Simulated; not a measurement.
Coupled-cluster run, `CCCNC`.

```yaml
crystal:
  periodic: [false, false, false]
  atoms:
    - {symbol: C, position_ang: [-1.693878, 1.167698, 0.972061]}
    - {symbol: C, position_ang: [-0.823156, 0.506432, -0.082051]}
    - {symbol: C, position_ang: [0.616368, 0.328285, 0.391838]}
    - {symbol: N, position_ang: [1.545223, -0.270851, -0.543363]}
    - {symbol: C, position_ang: [1.257351, -1.643195, -0.895361]}
    - {symbol: H, position_ang: [-1.304363, 2.152877, 1.244808]}
    - {symbol: H, position_ang: [-1.730993, 0.566420, 1.885019]}
    - {symbol: H, position_ang: [-2.719926, 1.301876, 0.622900]}
    - {symbol: H, position_ang: [-0.822802, 1.110542, -0.997557]}
    - {symbol: H, position_ang: [-1.249299, -0.464687, -0.353096]}
    - {symbol: H, position_ang: [0.621500, -0.283783, 1.302708]}
    - {symbol: H, position_ang: [1.015866, 1.306665, 0.683505]}
    - {symbol: H, position_ang: [1.614546, 0.298491, -1.377308]}
    - {symbol: H, position_ang: [0.285223, -1.810059, -1.384878]}
    - {symbol: H, position_ang: [2.036049, -2.019137, -1.562602]}
    - {symbol: H, position_ang: [1.279089, -2.257175, 0.010075]}
basis:
  gaussian: {orbitals: def2-TZVPP}
correlation: {method: ccsd_t}
```

```sh
$ dft run in.yaml --threads 4 --pin off --events-out ev --progress --plain --max-ram 10444MiB
```

Log, shortened:

```
Functional definition: HF
1787 factors; integrals over basis functions are off by at most 1.0e-3 eV
mean field evaluation 1: about -5775.0254 eV, gradient 4.0e1 eV
mean field evaluation 2: about -5775.2573 eV, gradient 4.0e1 eV
mean field evaluation 4: about -5779.4902 eV, gradient 4.4e0 eV
mean field evaluation 8: about -5779.5516 eV, gradient 2.6e-1 eV
mean field -5779.55192599 eV, -212.3946157592 hartree, gradient 1.5e-6 eV, S^2 0.000000; 0 other end points of the search recorded, 0 dependent functions left out
5 core orbitals not correlated: weight in the atoms' cores, before any rotation towards them, 1.000 or more for the frozen orbitals, at most 0.000 for the correlated occupied ones
reference -5779.55192599 eV, -212.3946157592 hartree; 16, 16 occupied and 288, 288 virtual orbitals, 1787 factors
second order -25.14285875 eV of doubles, -0.00000000 eV of singles
cycle   1  -25.96769798 eV  change   -8.2e-1 eV  update   9.2e-2
cycle   2  -26.56307864 eV  change   -6.0e-1 eV  update   2.6e-2
cycle   3  -26.65220610 eV  change   -8.9e-2 eV  update   1.0e-2
cycle   4  -26.64946222 eV  change    2.7e-3 eV  update   2.3e-3
cycle   5  -26.64989093 eV  change   -4.3e-4 eV  update   8.9e-4
cycle   6  -26.65015636 eV  change   -2.7e-4 eV  update   2.3e-4
cycle   7  -26.65009819 eV  change    5.8e-5 eV  update   9.5e-5
cycle   8  -26.65008496 eV  change    1.3e-5 eV  update   3.6e-5
perturbative correction -1.01656628 eV, -0.0373581218 hartree
Total energy: -5807.21857723 eV, -213.4113464392 hartree
```

Run time 5.7 min (4 threads of an INTEL XEON PLATINUM 8581C on a shared host); peak host memory 4.4 GiB.

MP2 recovers 90.9 % of the CCSD(T) correlation energy and the triples give 3.7 %; T1 = 0.0087.

Hardware for the timed run behind this: 4 threads of Intel Xeon Platinum 8581C. The machine was shared with other jobs. The program was a development build.
